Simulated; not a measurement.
**One shape, several levels: Si2 (disilicon)**

Aim: a comparison of 6 runs (U-revPBE/6-31G, UB3LYP/6-31G, UCAM-B3LYP/3-21G, USVWN5/3-21G, USVWN5/6-31G, RPA@PBE/3-21G) of Si2 (disilicon). 

The calculation is run with an electronic-structure code.

65 further runs of the same task are left out: 32 that didn't finish, 33 set aside as unsound or not needed.

## Step 1: The molecule

The species is Si2 (2 atoms), meant as a triplet with charge 0. As SMILES, `[Si]=[Si]`. The Si2–Si1 distance was set to 4.348 Å, away from the relaxed value.

## Step 2: The energy at U-revPBE/6-31G (run 1)

File input.yaml:

```yaml
crystal:
  periodic: [false, false, false]
  atoms:
    - {symbol: Si, position_ang: [0.000000, 0.000000, -2.174190]}
    - {symbol: Si, position_ang: [0.000000, 0.000000, 2.174210]}
basis:
  gaussian: {orbitals: 6-31G}
magnetization: {spin_polarized: true, initial_magnetization: 2}
hamiltonian: {xc: {name: revPBE}}
accuracy: high
```

Run with:

```sh
$ dft run input.yaml --threads 1 --pin off --max-ram 2610MiB --events-out events.jsonl --progress --plain --runs-dir runs
```

Output:

```text
Warning: RAYON_NUM_THREADS=1 ignored (pool sized by the plan → 1); use --threads N
Functional definition: revPBE
  name "revPBE"
  parameter kappa = 1.245
  parameter beta = 0.06672455060314922
  exchange = pbe_x(kappa = kappa, mu = beta*pi^2/3)
  correlation = pbe_c(beta = beta)
494 factors; integrals over basis functions are off by at most 2.6e-9 eV
mean field evaluation 1: about -15743.7977 eV, gradient 1.8e0 eV
mean field evaluation 2: about -15743.9223 eV, gradient 9.3e-1 eV
mean field evaluation 4: about -15743.9349 eV, gradient 1.9e-1 eV
mean field evaluation 8: about -15743.9357 eV, gradient 3.3e-2 eV
mean field evaluation 16: about -15743.9357 eV, gradient 4.8e-6 eV
mean field evaluation 32: about -15743.9357 eV, gradient 2.2e-6 eV
mean field evaluation 64: about -15743.8014 eV, gradient 2.8e0 eV
mean field evaluation 96: about -15743.9361 eV, gradient 4.3e-2 eV
mean field evaluation 128: about -15743.9363 eV, gradient 6.4e-3 eV
mean field evaluation 160: about -15743.9979 eV, gradient 2.0e-1 eV
mean field evaluation 192: about -15743.7634 eV, gradient 3.0e-1 eV
mean field evaluation 224: about -15743.9265 eV, gradient 6.3e-2 eV
mean field evaluation 256: about -15744.1333 eV, gradient 4.1e-1 eV
mean field evaluation 288: about -15744.0916 eV, gradient 2.2e-1 eV
mean field evaluation 320: about -15743.7763 eV, gradient 6.5e-2 eV
mean field evaluation 352: about -15743.8547 eV, gradient 3.6e-1 eV
mean field evaluation 384: about -15743.7883 eV, gradient 3.5e0 eV
mean field evaluation 416: about -15744.0983 eV, gradient 2.2e-1 eV
mean field evaluation 448: about -15743.8000 eV, gradient 3.3e-2 eV
mean field evaluation 480: about -15742.3666 eV, gradient 5.2e0 eV
mean field evaluation 512: about -15744.1309 eV, gradient 3.5e-1 eV
mean field evaluation 544: about -15743.9363 eV, gradient 5.4e-3 eV
mean field evaluation 576: about -15743.9683 eV, gradient 3.0e0 eV
mean field -15744.14236031 eV, -578.5865599784 hartree, gradient 3.7e-8 eV, S^2 2.982133; 32 other end points of the search recorded, 0 dependent functions left out
reference -15744.14236365 eV, -578.5865601011 hartree; 15, 13 occupied and 11, 13 virtual orbitals, 494 factors
Total energy: -15744.14236365 eV, -578.5865601011 hartree
```

It took 52 s on 1 thread of Arm Neoverse V1, shared host; peak memory 0.12 GiB.

## Step 3: The energy at UB3LYP/6-31G (run 2)

File in.yaml:

```yaml
crystal:
  periodic: [false, false, false]
  atoms:
    - {symbol: Si, position_ang: [0.000000, 0.000000, -2.174190]}
    - {symbol: Si, position_ang: [0.000000, 0.000000, 2.174210]}
basis:
  gaussian:
    orbitals: 6-31G
magnetization:
  spin_polarized: true
  initial_magnetization: 2
hamiltonian:
  xc: {name: B3LYP}
accuracy: high
```

Run with:

```sh
$ dft run in.yaml --threads 1 --pin off --max-ram 2610MiB --events-out events.jsonl --progress --plain --runs-dir runs
```

Output:

```text
Warning: RAYON_NUM_THREADS=1 ignored (pool sized by the plan → 1); use --threads N
Functional definition: B3LYP
  name "B3LYP"
  parameter a0 = 0.2
  parameter ax = 0.72
  parameter ac = 0.81
  exchange = (1 - a0 - ax)*slater_x + ax*b88_x + a0*exact_x
  correlation = (1 - ac)*vwn_rpa_c + ac*lyp_c
494 factors; integrals over basis functions are off by at most 2.6e-9 eV
mean field evaluation 1: about -15747.4098 eV, gradient 1.6e0 eV
mean field evaluation 2: about -15747.4424 eV, gradient 6.3e-1 eV
mean field evaluation 4: about -15747.4469 eV, gradient 4.3e-2 eV
mean field evaluation 8: about -15747.4469 eV, gradient 1.8e-4 eV
mean field evaluation 16: about -15747.5527 eV, gradient 9.9e-1 eV
mean field evaluation 32: about -15748.1309 eV, gradient 4.9e-4 eV
mean field evaluation 64: about -15747.7720 eV, gradient 7.9e-2 eV
mean field evaluation 96: about -15748.1309 eV, gradient 6.1e-7 eV
mean field evaluation 128: about -15747.5164 eV, gradient 1.4e0 eV
mean field evaluation 160: about -15747.7826 eV, gradient 5.5e-1 eV
mean field evaluation 192: about -15747.8453 eV, gradient 8.9e-3 eV
mean field evaluation 224: about -15748.1296 eV, gradient 2.3e-2 eV
mean field evaluation 256: about -15748.0970 eV, gradient 2.1e-1 eV
mean field evaluation 288: about -15747.8093 eV, gradient 1.3e-1 eV
mean field evaluation 320: about -15748.1243 eV, gradient 8.7e-2 eV
mean field evaluation 352: about -15747.6921 eV, gradient 1.5e-1 eV
mean field evaluation 384: about -15748.0600 eV, gradient 6.3e-1 eV
mean field evaluation 416: about -15748.1311 eV, gradient 1.3e-2 eV
mean field evaluation 448: about -15748.1344 eV, gradient 1.8e-4 eV
mean field evaluation 480: about -15748.1300 eV, gradient 2.0e-1 eV
mean field evaluation 512: about -15748.1272 eV, gradient 9.2e-2 eV
mean field evaluation 544: about -15748.1268 eV, gradient 1.7e-1 eV
mean field evaluation 576: about -15748.0879 eV, gradient 8.3e-2 eV
mean field evaluation 608: about -15748.1256 eV, gradient 1.4e-1 eV
mean field evaluation 640: about -15748.1276 eV, gradient 1.4e-1 eV
mean field -15748.13440319 eV, -578.7332648485 hartree, gradient 2.3e-8 eV, S^2 2.987459; 40 other end points of the search recorded, 0 dependent functions left out
reference -15748.13443292 eV, -578.7332659409 hartree; 15, 13 occupied and 11, 13 virtual orbitals, 494 factors
Total energy: -15748.13443292 eV, -578.7332659409 hartree
```

Run time: 58 s. Hardware: 1 thread of Arm Neoverse V1, shared host; peak memory 0.12 GiB.

Runs 3 to 4 aren't shown in full; the table further down has their settings and results.

## Step 4: A single-point energy at USVWN5/6-31G (run 5)

File run.yaml:

```yaml
basis:
  gaussian: {orbitals: 6-31G}
crystal:
  periodic: [false, false, false]
  atoms:
    - symbol: Si
      position_ang: [0.000000, 0.000000, -2.174190]
    - symbol: Si
      position_ang: [0.000000, 0.000000, 2.174210]
magnetization: {spin_polarized: true, initial_magnetization: 2}
hamiltonian: {xc: {name: SVWN5}}
accuracy: high
```

Run with:

```sh
$ dft run run.yaml --threads 1 --pin off --max-ram 2610MiB --events-out events.jsonl --progress --plain --runs-dir runs
```

Output:

```text
Warning: RAYON_NUM_THREADS=1 ignored (pool sized by the plan → 1); use --threads N
Functional definition: SVWN5
  name "SVWN5"
  exchange = slater_x
  correlation = vwn5_c
494 factors; integrals over basis functions are off by at most 2.6e-9 eV
mean field evaluation 1: about -15683.7511 eV, gradient 1.9e0 eV
mean field evaluation 2: about -15683.7913 eV, gradient 1.1e0 eV
mean field evaluation 4: about -15683.8042 eV, gradient 7.4e-2 eV
mean field evaluation 8: about -15683.8043 eV, gradient 3.1e-3 eV
mean field evaluation 16: about -15683.8043 eV, gradient 1.7e-5 eV
mean field evaluation 32: about -15683.8238 eV, gradient 1.7e-1 eV
mean field evaluation 64: about -15683.8844 eV, gradient 1.9e-2 eV
mean field evaluation 96: about -15683.8070 eV, gradient 1.7e-1 eV
mean field evaluation 128: about -15683.8043 eV, gradient 4.0e-6 eV
mean field evaluation 160: about -15683.8478 eV, gradient 1.1e0 eV
mean field evaluation 192: about -15683.8043 eV, gradient 1.0e-4 eV
mean field evaluation 224: about -15683.6603 eV, gradient 7.2e-2 eV
mean field evaluation 256: about -15683.2967 eV, gradient 5.7e0 eV
mean field evaluation 288: about -15683.6367 eV, gradient 7.2e-2 eV
mean field evaluation 320: about -15683.8441 eV, gradient 1.4e-1 eV
mean field evaluation 352: about -15683.6170 eV, gradient 2.4e-1 eV
mean field evaluation 384: about -15683.6241 eV, gradient 5.3e-2 eV
mean field evaluation 416: about -15683.4900 eV, gradient 1.4e-1 eV
mean field evaluation 448: about -15683.1745 eV, gradient 6.5e0 eV
mean field evaluation 480: about -15682.4134 eV, gradient 1.2e0 eV
mean field evaluation 512: about -15683.6497 eV, gradient 2.9e-2 eV
mean field evaluation 544: about -15683.8808 eV, gradient 5.0e-1 eV
mean field evaluation 576: about -15683.8656 eV, gradient 8.1e-2 eV
mean field -15683.88443799 eV, -576.3721221774 hartree, gradient 7.6e-9 eV, S^2 2.959960; 30 other end points of the search recorded, 0 dependent functions left out
reference -15683.88444027 eV, -576.3721222611 hartree; 15, 13 occupied and 11, 13 virtual orbitals, 494 factors
Total energy: -15683.88444027 eV, -576.3721222611 hartree
```

Wall time 22 s (1 thread of Arm Neoverse V1, shared host); peak memory 0.099 GiB.

## Step 5: The energy at RPA@PBE/3-21G (run 6)

File job.yaml:

```yaml
crystal:
  periodic: [false, false, false]
  atoms:
    - symbol: Si
      position_ang: [0.000000, 0.000000, -2.174190]
    - symbol: Si
      position_ang: [0.000000, 0.000000, 2.174210]
basis:
  gaussian:
    orbitals: 3-21G.json
magnetization:
  spin_polarized: true
  initial_magnetization: 2
hamiltonian:
  xc: {name: PBE}
correlation:
  method: rpa
  frozen_orbitals: {Si: 5}
accuracy: high
```

The basis set 3-21G is read from a file made from the Basis Set Exchange's data (not shown).

Run with:

```sh
$ dft run job.yaml --threads 1 --pin off --max-ram 2610MiB --events-out events.jsonl --progress --plain --runs-dir runs
```

Output:

```text
Warning: RAYON_NUM_THREADS=1 ignored (pool sized by the plan → 1); use --threads N
Functional definition: PBE
  name "PBE"
  parameter kappa = 0.804
[... 3 set-up lines as earlier in the session ...]
511 factors; integrals over basis functions are off by at most 3.9e-9 eV
mean field evaluation 1: about -15656.9342 eV, gradient 1.4e0 eV
mean field evaluation 2: about -15656.9370 eV, gradient 1.4e0 eV
mean field evaluation 4: about -15657.0145 eV, gradient 3.1e-1 eV
mean field evaluation 8: about -15657.0089 eV, gradient 6.6e-1 eV
mean field evaluation 16: about -15657.0675 eV, gradient 2.1e-1 eV
mean field evaluation 32: about -15657.2210 eV, gradient 1.8e-8 eV
mean field evaluation 64: about -15657.2210 eV, gradient 4.9e-3 eV
mean field evaluation 96: about -15657.2210 eV, gradient 3.2e-4 eV
mean field evaluation 128: about -15656.8565 eV, gradient 1.2e-8 eV
mean field evaluation 160: about -15657.0161 eV, gradient 2.4e-8 eV
mean field evaluation 192: about -15657.0241 eV, gradient 5.7e-2 eV
mean field evaluation 224: about -15657.0899 eV, gradient 1.7e-1 eV
mean field evaluation 256: about -15657.0066 eV, gradient 6.7e-2 eV
mean field evaluation 288: about -15656.9959 eV, gradient 2.0e-1 eV
mean field evaluation 320: about -15657.2208 eV, gradient 4.8e-2 eV
mean field evaluation 352: about -15657.0900 eV, gradient 1.7e-1 eV
mean field evaluation 384: about -15657.0659 eV, gradient 4.4e-1 eV
mean field evaluation 416: about -15657.2209 eV, gradient 4.4e-2 eV
mean field evaluation 448: about -15656.8263 eV, gradient 1.9e-1 eV
mean field evaluation 480: about -15657.2210 eV, gradient 1.7e-2 eV
mean field evaluation 512: about -15655.4564 eV, gradient 5.2e0 eV
mean field evaluation 544: about -15656.8637 eV, gradient 4.1e0 eV
mean field evaluation 576: about -15656.7184 eV, gradient 1.1e-1 eV
mean field evaluation 608: about -15657.0420 eV, gradient 6.8e-2 eV
mean field evaluation 640: about -15655.9146 eV, gradient 1.8e0 eV
mean field evaluation 672: about -15656.6245 eV, gradient 2.1e-2 eV
mean field evaluation 704: about -15657.1613 eV, gradient 6.8e-1 eV
mean field -15657.22104541 eV, -575.3922605732 hartree, gradient 1.4e-8 eV, S^2 2.981321; 37 other end points of the search recorded, 0 dependent functions left out
10 core orbitals not correlated: weight in the atoms' cores, before any rotation towards them, 1.000 or more for the frozen orbitals, at most 0.000 for the correlated occupied ones
reference -15635.71990817 eV, -574.6021083536 hartree; 5, 3 occupied and 11, 13 virtual orbitals, 511 factors
Total energy: -15640.91084716 eV, -574.7928718429 hartree
```

Run time: 46 s. Hardware: 1 thread of Arm Neoverse V1, shared host; peak memory 0.13 GiB.

## Step 6: All runs side by side

```
run             level  frozen core orbitals  energy (Eh)   ⟨S²⟩  wall time
  1    U-revPBE/6-31G                     –  -578.586560  2.982       52 s
  2      UB3LYP/6-31G                     –  -578.733266  2.987       58 s
  3  UCAM-B3LYP/3-21G                     –  -575.695198  2.895       15 s
  4      USVWN5/3-21G                     –  -573.375980  2.963       19 s
  5      USVWN5/6-31G                     –  -576.372122  2.960       22 s
  6     RPA@PBE/3-21G                    10  -574.792872  2.981       46 s
```

## Step 7: Outcome

| quantity | value |
| --- | --- |
| run 6: total energy | -574.79287 Eh |
| run 6: RPA correlation energy (valence) | -190.8 mEh |
| run 6: ⟨S²⟩ of the reference determinant | 2.981 |

Totals of different functionals can't be ranked against each other. Spin contamination of the reference: run 2 ⟨S²⟩ = 2.99, run 1 ⟨S²⟩ = 2.98, run 6 ⟨S²⟩ = 2.98, run 4 ⟨S²⟩ = 2.96, run 5 ⟨S²⟩ = 2.96, run 3 ⟨S²⟩ = 2.90. Where it is this large, the reference is a mixture of spin states, and values that rest on it are in doubt. All runs together took 3.5 min, the longest 58 s.
